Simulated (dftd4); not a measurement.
HLi, charge -1, doublet, at the geometry of the source list (a state made from the parent by changing its charge; the spin is typed, not shown lowest); dftd4 with D4 for revpbe.

The dftd4 input:
```
$ dftd4 mol.xyz --func revpbe --charge -1 --json dftd4.json --noedisp

# file mol.xyz
2

Li     0.38270000     0.11610000    -0.55960000
H     -0.38270000    -0.11610000     0.55960000
```

What the program printed (banner, timings and long lists left out):

```
                    ____  _____ _____     ____  _  _
      -------------|  _ \|  ___|_   _|---|  _ \| || |------------
     |             | | | | |_    | | ___ | | | | || |_           |
     |             | |_| |  _|   | ||___|| |_| |__   _|          |
     |             |____/|_|     |_|     |____/   |_|            |
     |             ===================================           |
     |            E. Caldeweyher, S. Ehlert & S. Grimme          |
     |          Mulliken Center for Theoretical Chemistry        |
     |                    University of Bonn                     |
      -----------------------------------------------------------

Rational (Becke-Johnson) damping: revpbe-D4-ATM
---------------------
  s6         1.0000
  s8         1.7468
  s9         1.0000
  a1         0.5363
  a2         3.0726
 alp        16.0000
--------------------

Dispersion energy:      -9.8102951592795E-03 Eh

[Info] JSON dump of results written to 'dftd4.json'
```
